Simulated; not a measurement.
Reaction (hydrogenolysis of a C–C bond): `FCC=C=S` + H₂ → `C=C=S` + fluoromethane

Program: an electronic-structure code. Geometries: PBE0-D4/def2-TZVP. ΔE: electronic, gas phase. CBS: MP2 limit from def2 TZ/QZ plus the TZ coupled-cluster correction, frozen cores. This one scheme is used for every species. Functionals use def2-TZVPP. Each species was taken in one conformer, which may not be the lowest.

| level | ΔE (kJ/mol) |
| --- | --- |
| revPBE-D4 | -35.5 |
| CAM-B3LYP-D4 | -49.5 |
| RPA@PBE/def2-TZVPP | -47.7 |
| HF/def2-TZVPP | -69.5 |

(1) What does CCSD(T)/CBS give? (Estimate.)

Largest T1 diagnostic among the species: 0.017.

Answers

(1) The calculation gave: -46.5 kJ/mol. The listed levels differ from it by 11.0, -3.0, -1.2, -23.0 kJ/mol.

From PBE to PBE0 (25 % exact exchange), in def2-TZVPP and without D4, ΔE moves by −5.5 kJ/mol. The D4 term adds +7.3 kJ/mol with B3LYP and +4.1 kJ/mol with PBE0; it sums over pairs of atoms, weighted by their polarisabilities, and B3LYP, whose exchange is more repulsive, gets the larger term.

B3LYP here is the variant with VWN-RPA as its local correlation; programs differ in this.

CCSD(T)/CBS has its own doubt, a few kJ/mol and more with outer-core shells, so smaller differences from it don't rank the levels.

Wall-clock times of runs on species here (2 to 8 atoms): revPBE-D4/def2-TZVPP single point (4 runs), 0.1 to 1.6 s each; PBE0-D4/def2-TZVP vibrational analysis (4 runs), 0.15 s to 1.7 min each. They ran on 2 to 4 threads of Arm Neoverse V1 or Intel Xeon Platinum 8488C (where recorded). Some hosts were shared, so the times are rough. The program was a development build.
